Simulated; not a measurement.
Cubic perovskite KNbO3 (cubic high-temperature phase): PBE at its full settings (plane-wave cutoff 520 eV, 8×8×8 k mesh, Fermi–Dirac smearing 0.01 eV, no spin polarisation, scalar-relativistic PAW data made under PBE) and at cheaper ones, in a cell of 5 atoms with Γ-centred meshes.

```csv
level and setting,lattice parameter a (Å),bulk modulus B0 (GPa)
PBE,4.026,176
PBE (Γ point alone),4.488,61.5
PBE (2×2×2 k mesh),4.039,173
PBE (4×4×4 k mesh),4.027,176
PBE (6×6×6 k mesh),4.026,176
PBE (Fermi-Dirac smearing of 0.3 eV),4.028,174
```

Largest shifts from the full settings: lattice constant a +11.5 % (PBE (Γ point alone)); bulk modulus -65 % (PBE (Γ point alone)).

The full settings aren't shown to be converged themselves.

Caveats: the relaxation could not lower the start's symmetry, so the cell can be a saddle point above a distorted one (PBE, PBE (Γ point alone), PBE (2×2×2 k mesh), PBE (4×4×4 k mesh), PBE (6×6×6 k mesh), PBE (Fermi-Dirac smearing of 0.3 eV)). The program's density-functional and Hartree–Fock values are scalar-relativistic unless marked +SOC, with PAW data made under PBE.

Run with cheap settings on purpose, which may leave them unconverged: PBE (2×2×2 k mesh), PBE (4×4×4 k mesh), PBE (6×6×6 k mesh), PBE (Fermi-Dirac smearing of 0.3 eV), PBE (Γ point alone).

The program is a first-principles code.
